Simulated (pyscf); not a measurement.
H₂N–Si:–F (SMILES N[Si]F) [singlet] + H• (SMILES [H]) → [HN=Si–F]• (SMILES N=[Si]F) + H₂ (SMILES [H][H]) (hydrogen abstraction; doublet surface; H–N broken, H–H formed). Single points on ωB97X-D3(BJ)/def2-SVP structures (PySCF, gas phase). Energies in kcal/mol from the separated reactants.

| level | barrier | reaction energy |
|---|---|---|
| PBE/def2-TZVP | 6.8 | -0.2 |
| B3LYP-D3(BJ)/def2-TZVP | 8.6 | -0.2 |
| PBE0-D3(BJ)/def2-TZVP | … | … |
| M06-2X/def2-TZVP | … | +5.5 |
| ωB97M-D3(BJ)/def2-TZVP | 16.9 | +6.5 |
| HF/def2-TZVP | 29.7 | +12.8 |

Fill in the missing entries.


- PBE0-D3(BJ)/def2-TZVP, barrier: 12.9
- PBE0-D3(BJ)/def2-TZVP, reaction energy: +4.6
- M06-2X/def2-TZVP, barrier: 17.5

The functionals in the table span 10.6 kcal/mol in this barrier, from PBE to M06-2X. One saddle was located; it need not be the lowest between these sides. The angle at the transferred H is 173°.
